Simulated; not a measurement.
Ideal-gas functions of C$_{4}$H$_{3}$Cl (`ClC1=CC=C1`) at 500 K and 1 bar, from a frequency run at PBE0-D4/def2-TZVP.

Molar mass 86.52 g/mol, point group Cs (symmetry number 1), electronic degeneracy 1, moments of inertia 34.901, 185.348, 220.249 u Å². Harmonic wavenumbers (cm⁻¹, unscaled): 240, 298, 511, 532, 595, 745, 787, 871, 912, 1028, 1119, 1161, 1227, 1642, 1677, 3236, 3274, 3280.

Use S(trans) = R[1.5 ln M + 2.5 ln T − 1.1517]; rotational temperatures θ = 24.2544 K / I; S(rot) = R[ln(√π/σ · √(T³/θAθBθC)) + 1.5]; for each mode x = 1.438777 ν̃/T, S = R[x/(eˣ − 1) − ln(1 − e⁻ˣ)] and H = RT x/(eˣ − 1); 1 cm⁻¹ = 0.0119627 kJ/mol; R = 8.31446 J/(mol·K).

**Question.** By hand: the entropy, in J/(mol·K).

**Answer.** Translation 175.2. Rotation: θ = 0.6949, 0.1309, 0.1101 K, giving 113.9. Vibration, mode by mode: 11.56, 9.84, 5.82, 5.54, 4.79, 3.40, 3.09, 2.56, 2.33, 1.79, 1.45, 1.32, 1.13, 0.43, 0.39, 0.01, 0.01, 0.01, in all 55.5. Electronic 0.0. Sum 344.6 J/(mol·K).

**Question.** By hand: H − E and G − E in kJ/mol, counted from the electronic energy.

**Answer.** Zero-point energy ½ × 23135 × 0.0119627 = 138.4; thermal vibration 17.2; translation, rotation and pV give 4 RT = 16.6. H − E = 172.2 kJ/mol, and G − E = 172.2 − 500 × 344.6/1000 = -0.1 kJ/mol.

Vibration gives 16 % of the entropy.

Wall-clock times of runs on this molecule (8 atoms): PBE0-D4/def2-TZVP relaxation, 21 s; PBE0-D4/def2-TZVP vibrational analysis, 2.1 min. They ran on 2 threads of Arm Neoverse V2. The hosts were shared, so the times are rough. The program was a development build.
